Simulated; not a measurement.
Reaction: C3H7Br (SMILES BrC(C)C) → C3H7 (SMILES C[CH]C, doublet) + Br (doublet) (the Br-C bond breaks)
Each species at its own B3LYP-D3(BJ)/def2-TZVP minimum.

Quantity: bond dissociation energy (0 K, harmonic B3LYP-D3(BJ) zero-point energies), in kcal/mol. Radicals and triplets start from unrestricted determinants; spin-orbit coupling is neglected. Correlated methods leave the cores frozen (noble-gas shells, and filled d and f shells in the p block). No relativity. CBS(X,Y): correlation extrapolated as X^-3, Hartree-Fock from the larger set. A bracket is a step between two methods taken in the basis named. Double hybrids freeze cores in their MP2 part. Spin-orbit terms, left out, reach several kcal/mol for Br and I, and more for heavier atoms.

CCSD(T)/CBS(cc-pVTZ,cc-pVQZ) + [CCSDT(Q) - CCSD(T)]/cc-pVDZ gives 73.1 kcal/mol.

### Question
How far off this value is PBE/def2-TZVPD, in which direction, and which of these levels come nearer: r2SCAN/def2-TZVPD, B3LYP/def2-TZVPD, PBE0/def2-TZVPD, B2PLYP/def2-TZVPD, CCSD(T)/CBS(cc-pVTZ,cc-pVQZ)?

### Answer
PBE gives 71.0 kcal/mol, 2.1 kcal/mol below it. Differences of the others: r2SCAN/def2-TZVPD -4.8; B3LYP/def2-TZVPD -8.6; PBE0/def2-TZVPD -4.3; B2PLYP/def2-TZVPD -4.9; CCSD(T)/CBS(cc-pVTZ,cc-pVQZ) -0.1 kcal/mol. Nearer than PBE: CCSD(T)/CBS(cc-pVTZ,cc-pVQZ).
